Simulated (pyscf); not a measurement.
H₃C–O–O• + hydrogen (H₂) -> H₃C–O–OH + H atom (H•), a hydrogen abstraction (doublet surface; H–H broken, H–O formed). Structures and frequencies: ωB97X-D3(BJ)/def2-SVP in PySCF. Energies in kJ/mol from the separated reactants.

Small-basis levels: PySCF, no dispersion term, spherical d functions. AM1 to PM7: differences of heats of formation from MOPAC, which are fitted to 298 K values and so differ in kind from electronic energies by zero-point and thermal terms. Open shells are spin-unrestricted. 

| level | barrier | reaction energy |
|---|---|---|
| HF/6-31G* | 166.6 | +90.3 |
| B3LYP/3-21G | (withheld) | +100.6 |
| B3LYP/LANL2DZ | 101.8 | +108.7 |
| M06-2X/6-31G* | 113.6 | +86.4 |
| B3LYP/6-311+G** | (withheld) | +96.9 |
| PBE/def2-SVP | 71.5 | +86.3 |
| PM6 | 158.6 | +212.2 |
| ωB97M-D3(BJ)/def2-TZVP | (withheld) | +83.8 |

**Question.** Fill in the missing entries.

**Answer.** 
- B3LYP/3-21G, barrier: 84.4
- B3LYP/6-311+G**, barrier: 102.5
- ωB97M-D3(BJ)/def2-TZVP, barrier: 110.7

Against the last row the barrier runs from -39.2 (PBE/def2-SVP) to +55.9 kJ/mol (HF/6-31G*). At B3LYP/3-21G, B3LYP/LANL2DZ, PBE/def2-SVP, PM6 this geometry lies under one side, so the entry may be no barrier of that level: it is a single point on another level's saddle. ωB97M-D3(BJ)/def2-TZVP has limits of its own. H₃C–O–O• lies 205.7 kJ/mol over its isomer HO–CH•–OH (electronic energy, ωB97M-D3(BJ)/def2-TZVP). H₃C–O–OH lies 266.1 kJ/mol over its isomer HO–CH₂–OH (electronic energy, ωB97M-D3(BJ)/def2-TZVP). One saddle was located; it need not be the lowest between these sides. The angle at the transferred H is 173°.
